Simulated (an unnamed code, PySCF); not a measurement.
Complex: CH4 (SMILES C) (first 5 atoms) with CH4 (SMILES C); geometry from B3LYP-D3(BJ)/def2-TZVP.
(charge 0, multiplicity 1):
```json
[
 {"atom": "C", "x (Å)": "0.0422", "y (Å)": "-0.1121", "z (Å)": "0.0652"},
 {"atom": "H", "x (Å)": "-0.0644", "y (Å)": "-1.0933", "z (Å)": "0.5255"},
 {"atom": "H", "x (Å)": "0.0789", "y (Å)": "-0.2194", "z (Å)": "-1.0181"},
 {"atom": "H", "x (Å)": "-0.8074", "y (Å)": "0.5108", "z (Å)": "0.3411"},
 {"atom": "H", "x (Å)": "0.9616", "y (Å)": "0.3540", "z (Å)": "0.4163"},
 {"atom": "C", "x (Å)": "-0.0422", "y (Å)": "0.1121", "z (Å)": "3.7348"},
 {"atom": "H", "x (Å)": "-0.2585", "y (Å)": "1.0755", "z (Å)": "3.2756"},
 {"atom": "H", "x (Å)": "-0.7935", "y (Å)": "-0.6128", "z (Å)": "3.4249"},
 {"atom": "H", "x (Å)": "0.9419", "y (Å)": "-0.2279", "z (Å)": "3.4157"},
 {"atom": "H", "x (Å)": "-0.0587", "y (Å)": "0.2130", "z (Å)": "4.8192"}
]
```

Monomers are frozen at their geometry in the pair; levels with a basis set take the counterpoise correction.

Correlated levels freeze the cores. CBS: X⁻³ extrapolation of the correlation energy, Hartree–Fock from the larger set.

Codes used: unnamed code (Gaussian orbitals); PySCF for the dispersion terms. Values without a source in brackets are computed.

PBE/def2-TZVPPD gives -0.3 kJ/mol for the interaction energy.

Task: How do the other levels lie against it? Give each less PBE: PBE-D3(BJ)/def2-TZVPPD, r2SCAN/def2-TZVPPD, B3LYP/def2-TZVPPD, wB97M-V/def2-TZVPPD, B2PLYP/def2-TZVPPD, MP2/CBS(aug-cc-pVTZ, aug-cc-pVQZ), MP2/CBS(aug-cc-pVTZ, aug-cc-pVQZ) + ΔCCSD(T)/aug-cc-pVTZ.

Result: PBE-D3(BJ)/def2-TZVPPD -2.6; r2SCAN/def2-TZVPPD -0.8; B3LYP/def2-TZVPPD 2.1; wB97M-V/def2-TZVPPD -1.5; B2PLYP/def2-TZVPPD 0.6; MP2/CBS(aug-cc-pVTZ, aug-cc-pVQZ) -1.8; MP2/CBS(aug-cc-pVTZ, aug-cc-pVQZ) + ΔCCSD(T)/aug-cc-pVTZ -1.9 kJ/mol. 2 of 7 lie above PBE; the widest gap is to PBE-D3(BJ)/def2-TZVPPD.

The unnamed code is a quantum-chemistry and plane-wave program.
